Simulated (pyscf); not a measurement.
S=Mo(=S)(SH)–SH + H₂O -> HO–Mo(=S)(=S)–SH + H₂S, a four-centre exchange (singlet surface; Mo–S, H–O broken, Mo–O, H–S formed). Structures and frequencies: ωB97X-D3(BJ)/def2-SVP in PySCF. Energies in kJ/mol from the separated reactants.

Small-basis levels: PySCF, no dispersion term, spherical d functions. AM1 to PM7: differences of heats of formation from MOPAC. GFN2-xTB: tblite. Cost: rough CPU time at the saddle relative to B3LYP/6-31G*+LANL2DZ, from one job on a shared machine; it varies with the load and the number of SCF cycles, so the PBE entries don't show that a GGA is generally dearer than a hybrid.

```tsv
level	barrier	reaction energy	cost
HF/6-31G*+LANL2DZ	107.3	-6.4	0.2
PBE/6-31G*+LANL2DZ	24.6	-5.4	2
B3LYP/6-31G*+LANL2DZ	50.9	-9.1	1
PBE/def2-SVP	?	-14.0	2
B3LYP/def2-SVP	34.5	-18.5	1
GFN2-xTB	?	+10.7	–
PM6	11.1	+37.3	–
ωB97M-D3(BJ)/def2-TZVP	?	+4.3	–
```

**Question.** Some entries are withheld; supply them.

**Answer.** 
- PBE/def2-SVP, barrier: 7.6
- GFN2-xTB, barrier: 43.4
- ωB97M-D3(BJ)/def2-TZVP, barrier: 48.0

Against the last row the barrier runs from -40.5 (PBE/def2-SVP) to +59.3 kJ/mol (HF/6-31G*+LANL2DZ). At PM6 this geometry lies under one side, so the entry may be no barrier of that level: it is a single point on another level's saddle. ωB97M-D3(BJ)/def2-TZVP has limits of its own. On the reactant side the descent ends in an adduct with a Mo–O contact (not fully relaxed), 22.8 kJ/mol under the separated species and 64.6 kJ/mol under the saddle at ωB97X-D3(BJ)/def2-TZVP. On the product side the descent ends in an adduct with a Mo–S contact. What is counted as formed (Mo–O) is already present as a longer contact in the reactant adduct; forming that adduct is a step of its own. What is counted as broken (Mo–S) persists as a longer contact in the product adduct; parting that adduct is a step of its own. This is the saddle that the search found; another between the same sides may lie lower. Mo carries the def2 core potential in the def2 basis sets and that of LANL2DZ in the 6-31G*+LANL2DZ rows, without spin-orbit coupling.
